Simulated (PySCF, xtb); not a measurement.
Acid–base and redox partners of c1ccsc1. All species are isolated molecules in the gas phase. One relaxed conformer stands for each flexible species; it need not be the lowest. Strings in code marks are SMILES.

Quantity: proton affinity at 298 K, in kcal/mol. Thermal and zero-point terms are GFN2-xTB rigid-rotor harmonic values (xtb).

Level 1: TPSSh-D3(BJ)/def2-TZVP // B3LYP-D3(BJ)/def2-TZVP (PySCF)
Level 2: BP86/6-31G* // B3LYP-D3(BJ)/def2-TZVP (PySCF)
Level 3: SVWN5/6-31G* // B3LYP-D3(BJ)/def2-TZVP (PySCF)
Level 4: HF/STO-3G // B3LYP-D3(BJ)/def2-TZVP (PySCF)

```json
[
 {"species": "proton added at S4: `c1cc[sH+]c1` (not the most basic site)", "level 2": "175.4", "level 3": "167.0", "level 4": "220.7"},
 {"species": "proton added at C3: `C1=CSC[CH+]1`", "level 2": "202.4", "level 3": "193.6", "level 4": "252.6"},
 {"species": "proton added at C1: `C1=CS[CH+]C1` (not the most basic site)", "level 2": "192.3", "level 3": "184.6", "level 4": "239.8"}
]
```

Question: What does level 1 give for each?

Answer: 
- proton added at S4: `c1cc[sH+]c1` (not the most basic site): 180.1
- proton added at C3: `C1=CSC[CH+]1`: 200.7
- proton added at C1: `C1=CS[CH+]C1` (not the most basic site): 191.5
